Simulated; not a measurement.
A run for the program: R-CCSD(T)/aug-cc-pVDZ on C2H4 (SMILES C=C) with ghost functions, monomers drawn apart or pushed together.

Input:
```yaml
crystal:
  periodic: [false, false, false]
  atoms:
    - {symbol: C, position_ang: [0.65587892, 0.01106795, -0.00144994]}
    - {symbol: C, position_ang: [-0.66698897, 0.04372339, 0.08925288]}
    - {symbol: H, position_ang: [1.20531864, -0.92255132, 0.01977273]}
    - {symbol: H, position_ang: [1.24178992, 0.91583373, -0.11153000]}
    - {symbol: H, position_ang: [-1.21719402, 0.97657139, 0.05709584]}
    - {symbol: H, position_ang: [-1.25371187, -0.86180458, 0.18833972]}
basis:
  gaussian:
    orbitals: aug-cc-pVDZ
    ghost_atoms:
      - {symbol: C, position_ang: [0.39686576, 0.41756470, 5.77654937]}
      - {symbol: N, position_ang: [0.47647773, 0.49342148, 6.91791364]}
      - {symbol: H, position_ang: [0.32211357, 0.34621629, 4.70967260]}
magnetization: {spin_polarized: false}
correlation: {method: ccsd_t, electrons: outside_noble_gas}
scf: {lower_state_search: off}
```

The log:

```
WARN dft: RAYON_NUM_THREADS=2 ignored (pool sized by the plan → 2); use --threads N
Functional definition: HF
these checks for a lower state are left out or cut short: stability, starts, cluster_reference, orbital_swaps, neighbouring_geometries, increment
integrals: 0.27 GiB planned
1149 factors; integrals over basis functions are off by at most 1.2e-3 eV
mean field: 0.27 GiB planned
mean field evaluation 1: about -2121.8857 eV, gradient 2.5e1 eV
mean field evaluation 2: about -2121.8858 eV, gradient 2.5e1 eV
mean field evaluation 4: about -2123.6636 eV, gradient 1.9e0 eV
mean field evaluation 8: about -2123.6776 eV, gradient 8.6e-5 eV
mean field -2123.67756084 eV, -78.0437108803 hartree, gradient 1.5e-6 eV, S^2 0.000000; 0 other end points of the search recorded, 0 dependent functions left out
2 core orbitals not correlated
reference -2123.67756084 eV, -78.0437108803 hartree; 6, 6 occupied and 129, 129 virtual orbitals, 1149 factors
second order -7.73995438 eV of doubles, -0.00000000 eV of singles
coupled cluster: 0.80 GiB planned
cycle   1  -8.24441416 eV  change   -5.0e-1 eV  update   6.1e-2
cycle   2  -8.49647382 eV  change   -2.5e-1 eV  update   2.2e-2
cycle   3  -8.53240356 eV  change   -3.6e-2 eV  update   8.0e-3
cycle   4  -8.53327543 eV  change   -8.7e-4 eV  update   2.5e-3
cycle   5  -8.53338729 eV  change   -1.1e-4 eV  update   5.5e-4
cycle   6  -8.53339100 eV  change   -3.7e-6 eV  update   1.5e-4
cycle   7  -8.53341014 eV  change   -1.9e-5 eV  update   3.1e-5
cycle   8  -8.53341731 eV  change   -7.2e-6 eV  update   9.6e-6
perturbative correction -0.30112222 eV, -0.0110660374 hartree
Total energy: -2132.51210036 eV, -78.3683742196 hartree
Checks for a lower state left out: stability, starts, cluster_reference, orbital_swaps, neighbouring_geometries, increment
```

The calculation finished and met its thresholds.

Cost: roughly 6 core-seconds.
